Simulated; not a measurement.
# Al₂ (singlet): trial inputs and their diagnosis at distance Al1–Al2 = 6.764 Å

2 inputs are run for Al₂ (singlet) as typed; the log has to tell whether the result can be used and what must change.

Program: an electronic-structure code, Gaussian basis. Level of theory: the settings change from run to run. These are calculated values, not measurements.

18 further runs of the same task are left out: 1 for a mislabelled method, 13 that didn't finish, 4 set aside as unsound or not needed.

**1. What is computed**

The geometry derives from a PBE0/def2-TZVP stationary point (not a proven minimum). One bond is set to the value named and the two fragments are kept rigid.

2 atoms, charge 0, spin multiplicity 1.

Atoms are counted from 1 here; the program's logs count them from 0.

No contacts short enough for the rule that draws bonds.

**2. Input 1**

The input, in.yaml:

```yaml
crystal:
  periodic: [false, false, false]
  atoms:
    - {symbol: Al, position_ang: [0.000000, 0.000000, 0.000000]}
    - {symbol: Al, position_ang: [0.000000, 0.000000, 6.764000]}
basis:
  gaussian: {orbitals: 6-31G}
magnetization: {spin_polarized: false}
correlation: {method: caspt2, electrons: outside_noble_gas}
scf: {lower_state_search: light}
output: {forces: true}
```

Launch:

```bash
> dft run in.yaml --threads 1 --pin off --events-out ev --progress --plain --max-ram 2393MiB
```

Standard output:

```text
Error: YAML parse error: error: line 9 column 23: unknown variant `caspt2`, expected one of mp2, rpa, ccsd, ccsd_t, bccd, bccd_t, ccsdt, ccsdt_q, ccsdt_q_b, ccsdtq, fci, sc_nevpt2, fic_nevpt4_sd, fic_mrcisd_q, fic_mrcisd_q_relaxed
  --> <input>:9:23
   |
 7 |   gaussian: {orbitals: 6-31G}
 8 | magnetization: {spin_polarized: false}
 9 | correlation: {method: caspt2, electrons: outside_noble_gas}
   |                       ^ unknown variant `caspt2`, expected one of mp2, rpa, ccsd, ccsd_t, bccd, bccd_t, ccsdt, ccsdt_q, ccsdt_q_b, ccsdtq, fci, sc_nevpt2, fic_nevpt4_sd, fic_mrcisd_q, fic_mrcisd_q_relaxed
10 | scf: {lower_state_search: light}
11 | output: {forces: true}
   |
```

It took 0.03 s on 1 thread of Arm Neoverse V1, shared host.

Diagnosis: The run was refused. The method's name isn't one that the program knows. To mend it, name one from the list in the message.

**3. Input 2**

The input, in.yaml:

```yaml
crystal:
  periodic: [false, false, false]
  atoms:
    - {symbol: Al, position_ang: [0.000000, 0.000000, 0.000000]}
    - {symbol: Al, position_ang: [0.000000, 0.000000, 6.764000]}
basis:
  gaussian: {orbitals: STO-3G}
magnetization: {spin_polarized: true, initial_magnetization: 0}
correlation: {method: ccsdt, electrons: valence}
frozen_core: true
```

The command is unchanged.

Standard output:

```text
Error: YAML parse error: error: line 10 column 1: unknown field `frozen_core`, expected one of crystal, accuracy, basis, kpoints, hamiltonian, magnetization, projection, total_charge, correlation, batch, efield, external_charges, scf, relax, neb, saddle, md, ramp, phonons, dielectric, real_time, elastic, magnetic_configurations, gw, evaluate, workflow, output, checkpoint, execution
  --> <input>:10:1
   |
 8 | magnetization: {spin_polarized: true, initial_magnetization: 0}
 9 | correlation: {method: ccsdt, electrons: valence}
10 | frozen_core: true
   | ^ unknown field `frozen_core`, expected one of crystal, accuracy, basis, kpoints, hamiltonian, magnetization, projection, total_charge, correlation, batch, efield, external_charges, scf, relax, neb, saddle, md, ramp, phonons, dielectric, real_time, elastic, magnetic_configurations, gw, evaluate, workflow, output, checkpoint, execution
```

Run time: 0.03 s. Hardware: 1 thread of Arm Neoverse V1, shared host.

What is wrong: The run was refused. The input holds a key that the program doesn't read here. To mend it, remove it or spell it as the reference does.

**4. How the runs ended**

| input | level | ended | cause | time |
| --- | --- | --- | --- | --- |
| 1 | 'caspt2'/6-31G | refused | the method's name isn't one that the program knows | 0.03 s |
| 2 | CCSDT on UHF/STO-3G | refused | the input holds a key that the program doesn't read here | 0.03 s |

2 refused.
